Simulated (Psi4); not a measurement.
CHO (SMILES [CH-]=O), charge -1, singlet, at the geometry of the source list (a gas-phase anion, which may not be bound at this level). Base run: CCSD(T)/STO-3G run with Psi4 1.11.

Input for Psi4:
```
memory 2 GB

molecule mol {
-1 1
O     0.000000    0.311463    1.009260
C     0.000000    0.311463   -0.210855
H     0.000000   -0.622927   -0.798405
}

set {
  basis sto-3g
  reference rhf
}

energy('ccsd(t)')
print_variables()
```

The base run was repeated with changes; each row names its change, and settings that it needs were set with it.

```json
[
 {"change": "base", "ΔE vs base (mEh)": "0.000", "MP2 correlation (Eh)": "-0.09109", "basis functions": "11", "outcome": "converged"},
 {"change": "method = dlpno-mp2", "ΔE vs base (mEh)": "___", "MP2 correlation (Eh)": "-0.09107", "basis functions": "11", "outcome": "converged"},
 {"change": "cc_type = df", "ΔE vs base (mEh)": "-", "MP2 correlation (Eh)": "-", "basis functions": "11", "outcome": "stopped with an error"},
 {"change": "method = omp2", "ΔE vs base (mEh)": "___", "MP2 correlation (Eh)": "-0.09107", "basis functions": "11", "outcome": "converged"},
 {"change": "freeze_core = on", "ΔE vs base (mEh)": "0.302", "MP2 correlation (Eh)": "-0.09070", "basis functions": "11", "outcome": "converged"},
 {"change": "puream = off", "ΔE vs base (mEh)": "0.000", "MP2 correlation (Eh)": "-0.09109", "basis functions": "11", "outcome": "converged"},
 {"change": "method = qcisd(t)", "ΔE vs base (mEh)": "-", "MP2 correlation (Eh)": "-", "basis functions": "11", "outcome": "stopped with an error"},
 {"change": "method = lccd", "ΔE vs base (mEh)": "-", "MP2 correlation (Eh)": "-", "basis functions": "11", "outcome": "stopped with an error"},
 {"change": "method = mp2.5", "ΔE vs base (mEh)": "16.423", "MP2 correlation (Eh)": "-0.09107", "basis functions": "11", "outcome": "converged"},
 {"change": "method = ccsd", "ΔE vs base (mEh)": "3.332", "MP2 correlation (Eh)": "-0.09109", "basis functions": "11", "outcome": "converged"}
]
```

Question: Complete the blanks.

Answer: 
- method = dlpno-mp2, ΔE vs base (mEh): 22.279
- method = omp2, ΔE vs base (mEh): 19.378

A gas-phase anion may not be bound at this level; its values then depend on the basis.

- cc_type = df: ended with `Fatal Error: ndocc must be less than nvirt`
- method = qcisd(t): ended with `Fatal Error: ndocc must be less than nvirt`
- method = lccd: ended with `Fatal Error: ndocc must be less than nvirt`
